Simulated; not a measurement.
**H2S (hydrogen sulfide) at 6 levels**

Aim: a comparison of 6 runs (HF/3-21G, UHF/6-31G*, UB3LYP/3-21G, UPBE0/3-21G, UB3LYP/6-31G*, revPBE/6-31G*) of H2S (hydrogen sulfide). 

The results are computed with an electronic-structure code.

56 further runs of the same task are left out: 2 that didn't finish, 54 set aside as unsound or not needed.

## (1) The molecule

H2S has 3 atoms, charge 0, and is taken as a singlet. As SMILES, `S`. The H3–S1 distance was set to 3.353 Å, away from the relaxed value. At this shape a bond of the SMILES string is far longer than usual.

Bond lengths: S1–H2 1.341 Å.

## (2) A single-point energy at HF/3-21G (run 1)

File run.yaml:

```yaml
crystal:
  periodic: [false, false, false]
  atoms:
    - symbol: S
      position_ang: [2.128878, 0.374161, 1.219217]
    - symbol: H
      position_ang: [1.731278, 1.652461, 1.137717]
    - symbol: H
      position_ang: [-0.593400, -0.717100, -0.406300]
basis:
  gaussian: {orbitals: 3-21G.json}
total_charge: 0
hamiltonian: {xc: hf}
accuracy: high
```

The basis set 3-21G is read from a file made from the Basis Set Exchange's data (not shown).

Command:

```bash
$ dft run run.yaml --threads 1 --pin off --max-ram 2610MiB --events-out events.jsonl --progress --plain --runs-dir runs
```

What it wrote:

```text
Warning: RAYON_NUM_THREADS=1 ignored (pool sized by the plan → 1); use --threads N
Functional definition: HF
  name "HF"
  exchange = exact_x
  correlation = 0
303 factors; integrals over basis functions are off by at most 3.6e-9 eV
mean field evaluation 1: about -10783.8417 eV, gradient 2.0e1 eV
mean field evaluation 2: about -10783.8418 eV, gradient 2.0e1 eV
mean field evaluation 4: about -10787.9892 eV, gradient 9.9e0 eV
mean field evaluation 8: about -10788.4075 eV, gradient 1.5e-1 eV
mean field evaluation 16: about -10780.9175 eV, gradient 1.9e1 eV
mean field evaluation 32: about -10788.3213 eV, gradient 4.4e0 eV
mean field -10788.40765277 eV, -396.4666685939 hartree, gradient 3.5e-8 eV, S^2 0.000000; 0 other end points of the search recorded, 0 dependent functions left out
reference -10788.40765277 eV, -396.4666685939 hartree; 9, 9 occupied and 8, 8 virtual orbitals, 303 factors
Total energy: -10788.40765277 eV, -396.4666685939 hartree
```

Wall time 0.12 s (1 thread of Arm Neoverse V1, shared host).

## (3) The energy at UHF/6-31G(d) (spherical functions) (run 2)

File run.yaml:

```yaml
crystal:
  periodic: [false, false, false]
  atoms:
    - {symbol: S, position_ang: [2.128878, 0.374161, 1.219217]}
    - {symbol: H, position_ang: [1.731278, 1.652461, 1.137717]}
    - {symbol: H, position_ang: [-0.593400, -0.717100, -0.406300]}
basis:
  gaussian:
    orbitals: 6-31G_st_-spherical.json
magnetization:
  spin_polarized: true
hamiltonian:
  xc: hf
accuracy: high
```

The basis set 6-31G* is read from a file made from the Basis Set Exchange's data (not shown).

Command:

```bash
$ dft run run.yaml --threads 1 --pin off --max-ram 2610MiB --events-out events.jsonl --progress --plain --runs-dir runs
```

What it wrote:

```text
Warning: RAYON_NUM_THREADS=1 ignored (pool sized by the plan → 1); use --threads N
[... 4 set-up lines as earlier in the session ...]
369 factors; integrals over basis functions are off by at most 5.0e-9 eV
mean field evaluation 1: about -10836.8116 eV, gradient 1.4e1 eV
mean field evaluation 2: about -10836.8130 eV, gradient 1.4e1 eV
mean field evaluation 4: about -10840.9156 eV, gradient 7.4e0 eV
mean field evaluation 8: about -10841.4111 eV, gradient 1.3e-1 eV
mean field evaluation 16: about -10841.4113 eV, gradient 1.9e-4 eV
mean field evaluation 32: about -10845.4125 eV, gradient 5.1e-2 eV
mean field evaluation 64: about -10845.3963 eV, gradient 3.7e-2 eV
mean field evaluation 96: about -10845.2924 eV, gradient 2.7e0 eV
mean field evaluation 128: about -10845.4124 eV, gradient 1.8e-2 eV
mean field -10845.41252249 eV, -398.5615589167 hartree, gradient 2.3e-8 eV, S^2 0.998282; 7 other end points of the search recorded, 0 dependent functions left out
reference -10845.41252249 eV, -398.5615589167 hartree; 9, 9 occupied and 13, 13 virtual orbitals, 369 factors
Total energy: -10845.41252249 eV, -398.5615589167 hartree
```

Run time: 0.51 s. Hardware: 1 thread of Arm Neoverse V1, shared host.

Runs 3 to 5 aren't shown in full; the table further down has their settings and results.

## (4) The energy at revPBE/6-31G(d) (spherical functions) (run 6)

File molecule.yaml:

```yaml
crystal:
  periodic: [false, false, false]
  atoms:
    - {symbol: S, position_ang: [2.128878, 0.374161, 1.219217]}
    - {symbol: H, position_ang: [1.731278, 1.652461, 1.137717]}
    - {symbol: H, position_ang: [-0.593400, -0.717100, -0.406300]}
basis:
  gaussian: {orbitals: 6-31G_st_-spherical.json}
hamiltonian: {xc: {name: revPBE}}
accuracy: high
```

The basis set 6-31G* is read from a file made from the Basis Set Exchange's data (not shown).

Command:

```bash
$ dft run molecule.yaml --threads 1 --pin off --max-ram 2610MiB --events-out events.jsonl --progress --plain --runs-dir runs
```

What it wrote:

```text
Warning: RAYON_NUM_THREADS=1 ignored (pool sized by the plan → 1); use --threads N
Functional definition: revPBE
  name "revPBE"
  parameter kappa = 1.245
  parameter beta = 0.06672455060314922
  exchange = pbe_x(kappa = kappa, mu = beta*pi^2/3)
  correlation = pbe_c(beta = beta)
369 factors; integrals over basis functions are off by at most 5.0e-9 eV
mean field evaluation 1: about -10852.9075 eV, gradient 2.7e1 eV
mean field evaluation 2: about -10837.7946 eV, gradient 6.1e1 eV
mean field evaluation 4: about -10855.7882 eV, gradient 1.9e1 eV
mean field evaluation 8: about -10855.7821 eV, gradient 1.9e1 eV
mean field evaluation 16: about -10860.4209 eV, gradient 1.7e-7 eV
mean field -10860.42088980 eV, -399.1131062423 hartree, gradient 5.2e-9 eV, S^2 0.000000; 1 other end points of the search recorded, 0 dependent functions left out
reference -10860.42089254 eV, -399.1131063432 hartree; 9, 9 occupied and 13, 13 virtual orbitals, 369 factors
Total energy: -10860.42089254 eV, -399.1131063432 hartree
```

Wall time 0.87 s (1 thread of Arm Neoverse V1, shared host).

## (5) The series

```
run                                level  energy (Eh)  wall time
  1                             HF/3-21G  -396.466669     0.12 s
  2     UHF/6-31G* (spherical functions)  -398.561559     0.51 s
  3                         UB3LYP/3-21G  -397.281160      2.4 s
  4                          UPBE0/3-21G  -397.118965      2.4 s
  5  UB3LYP/6-31G* (spherical functions)  -399.239492      2.8 s
  6  revPBE/6-31G* (spherical functions)  -399.113106     0.87 s
```

## (6) Results

```
           quantity          value
run 6: total energy  -399.11311 Eh
```

In words: Totals of different functionals can't be ranked against each other. In runs 1, 6 a closed-shell determinant meets a far-stretched bond, which it describes badly. Spin contamination of the reference: run 2 ⟨S²⟩ = 1.00, run 4 ⟨S²⟩ = 0.97, run 5 ⟨S²⟩ = 0.96, run 3 ⟨S²⟩ = 0.96. Where it is this large, the reference is a mixture of spin states, and values that rest on it are in doubt. All runs together took 9.2 s, the longest 2.8 s.
